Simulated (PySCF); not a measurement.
Molecule: `CC(C)S`, C3H8S.

Numbering as in the mapped SMILES `[CH3:1][CH:2]([CH3:3])[SH:4]` (H(Xn): hydrogen on atom n).

Geometry PBE0-D3(BJ)/def2-SVP throughout; GIAO in PySCF 2.14.0 with density-fitted response routines, gas phase, one conformer, non-relativistic; equivalent atoms averaged; functional PBE0.

Q: How do the absolute shieldings σ depend on the basis set? (ppm; last column core-seconds on shared hosts with different chips, so compare them loosely)

A: 
```tsv
basis set	functions	C2	C1/C3	S4	H(C2)	H(C1)/H(C3)	H(S4)	core-s
STO-3G	32	199.4	210.3	685.7	31.57	31.77	33.37	4.8
6-31G	56	164.9	169.3	555.5	29.75	31.09	32.01	9.3
pcSseg-0	56	159.8	161.3	541.2	30.50	31.39	32.01	3.9
6-31G*	76	160.5	165.1	530.9	29.30	30.62	30.83	7.2
def2-SVP	100	159.6	164.8	569.4	29.05	30.13	30.57	8.9
cc-pVDZ	100	158.5	166.4	561.8	28.89	30.02	30.34	8.2
pcSseg-1	115	147.5	153.3	501.5	28.90	29.95	29.93	7.3
6-311+G(2d,p)	164	148.3	156.1	494.6	28.91	30.18	30.23	26
aug-cc-pVDZ	168	155.8	165.4	559.8	28.74	29.96	30.23	19
def2-TZVP	178	147.9	155.5	477.9	28.95	30.15	30.15	21
IGLO-III	229	144.9	152.0	501.3	28.85	30.04	30.06	30
cc-pVTZ	236	149.2	156.4	528.4	28.75	29.97	30.06	35
pcSseg-2	263	144.8	152.0	493.3	28.68	29.92	29.84	20
```

Q: Which nucleus moves most, in ppm?

A: S4 (thiol sulfur): from 477.9 ppm with def2-TZVP to 685.7 ppm with STO-3G. The smallest spread is 1.85 ppm, at H(C1)/H(C3). Proton shifts span only some 12 ppm, so a few tenths of a ppm matter as much there as several ppm in carbon.

Q: Taking the largest basis, pcSseg-2 (263 functions), as the yardstick, rank the others by their worst heavy-atom deviation.

A: 6-311+G(2d,p) 4.1 ppm (164 functions), IGLO-III 8.0 ppm (229 functions), pcSseg-1 8.3 ppm (115 functions), def2-TZVP 15.4 ppm (178 functions), cc-pVTZ 35.1 ppm (236 functions), 6-31G* 37.6 ppm (76 functions), pcSseg-0 47.9 ppm (56 functions), 6-31G 62.2 ppm (56 functions), aug-cc-pVDZ 66.5 ppm (168 functions), cc-pVDZ 68.6 ppm (100 functions), def2-SVP 76.2 ppm (100 functions), STO-3G 192.5 ppm (32 functions).

A small basis that lands close on one nucleus may do so by chance; judge by the trend and by all nuclei.

Hardware used for the timed runs behind this: one thread of Arm Neoverse V1 or Arm Neoverse V2 (where recorded). Some machines were shared with other jobs.
